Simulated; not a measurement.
Input file:

```yaml
crystal:
  periodic: [false, false, false]
  atoms:
    - {symbol: Ge, position_ang: [0.084376, 0.005225, 0.075263]}
    - {symbol: C, position_ang: [-0.080498, 0.013599, -1.695250]}
    - {symbol: H, position_ang: [-0.003878, -0.018825, 1.619987]}
basis:
  gaussian: {orbitals: cc-pVDZ}
magnetization: {spin_polarized: true, initial_magnetization: 1}
correlation: {method: ccsdtq, electrons: outside_noble_gas}
```

```sh
$ dft run in.yaml --threads 2 --pin off --events-out ev --progress --plain --max-ram 24576MiB --backend cuda --devices 0, --max-vram 18GiB
```

Output:

```
869 factors; integrals over basis functions are off by at most 2.4e-7 eV
mean field evaluation 1: about -57511.1292 eV, gradient 1.3e1 eV
mean field evaluation 2: about -57511.1318 eV, gradient 1.3e1 eV
mean field evaluation 4: about -57512.5190 eV, gradient 1.8e0 eV
mean field evaluation 8: about -57512.6419 eV, gradient 5.7e-1 eV
mean field evaluation 16: about -57512.9801 eV, gradient 1.7e0 eV
mean field evaluation 32: about -57512.9412 eV, gradient 4.1e-1 eV
mean field evaluation 64: about -57513.1245 eV, gradient 1.0e-4 eV
mean field evaluation 96: about -57512.6428 eV, gradient 4.6e-3 eV
mean field evaluation 128: about -57511.6333 eV, gradient 8.6e0 eV
mean field evaluation 160: about -57512.5099 eV, gradient 4.5e0 eV
...
cycle  25  -6.70101112 eV  change    1.9e-6 eV  update   1.6e-5
cycle  26  -6.70102267 eV  change   -1.2e-5 eV  update   1.1e-5
cycle  27  -6.70101785 eV  change    4.8e-6 eV  update   7.7e-6
cycle  28  -6.70101583 eV  change    2.0e-6 eV  update   5.7e-6
cycle  29  -6.70102251 eV  change   -6.7e-6 eV  update   4.2e-6
cycle  30  -6.70102183 eV  change    6.8e-7 eV  update   2.9e-6
cycle  31  -6.70102359 eV  change   -1.8e-6 eV  update   2.0e-6
cycle  32  -6.70102435 eV  change   -7.6e-7 eV  update   1.6e-6
cycle  33  -6.70102352 eV  change    8.2e-7 eV  update   1.2e-6
cycle  34  -6.70102358 eV  change   -5.6e-8 eV  update   7.9e-7
Total energy: -57519.34386388 eV, -2113.7968989859 hartree
```

Ran on 2 threads of AMD EPYC 7R13 with a shared H100 80 GB, shared host: 70 s wall, 0.88 GiB peak host memory.
